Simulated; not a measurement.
One start relaxed at several levels (unnamed code in cc-pVDZ; correlated levels with the program's default frozen cores; the program runs unrestricted): CH2, multiplicity 3.

```xyz
3

C      0.0164     0.4484    -0.0224
H     -0.9198    -0.2337    -0.0022
H      0.9033    -0.2147     0.0246
```
Charge 0, spin multiplicity 3.

FCI started from a stationary point reached with frozen-core CCSD(T)/cc-pVDZ. Bonds are judged by distance (1.2 times the sum of covalent radii, 1.32 for bridging hydrogen, 1.5 where pieces are held stiffly; atoms across a flat four-ring of two O, N, S or halogen bridges, and doubly bridged s-block atoms, are not joined).

The multiplicity alone is fixed; the levels may sit in different spatial states.

| level | first stationary point | lowering from it (kcal/mol) | final structure | point group | C–H bonds (Å) | lowest mode (cm⁻¹) | rough cost (core-s, shared machine) |
|---|---|---|---|---|---|---|---|
| HF | minimum | 0.0 | same bonds | C2v | 1.081 | 1199 | 3 |
| PBE | minimum | 0.0 | same bonds | C2v | 1.098 | 1004 | 5 |
| MP2 | minimum | 0.0 | same bonds | C2v | 1.090 | 1159 | 3 |
| CCSD(T) | minimum | 0.0 | same bonds | C2v | 1.096 | 1127 | 10 |
| FCI | minimum | 0.0 | same bonds | C2v | 1.096 | 1125 | 100 (from a pre-relaxed start) |

No other multiplicity that converged ends lower.
HF: At the end point <S²> = 2.02.
PBE: At the end point <S²> = 2.01.
MP2, CCSD(T): At the end point <S²> of the reference = 2.02.
FCI: Full CI is exact only within this basis and frozen core, and gives the lowest state of the symmetry of its starting determinant.
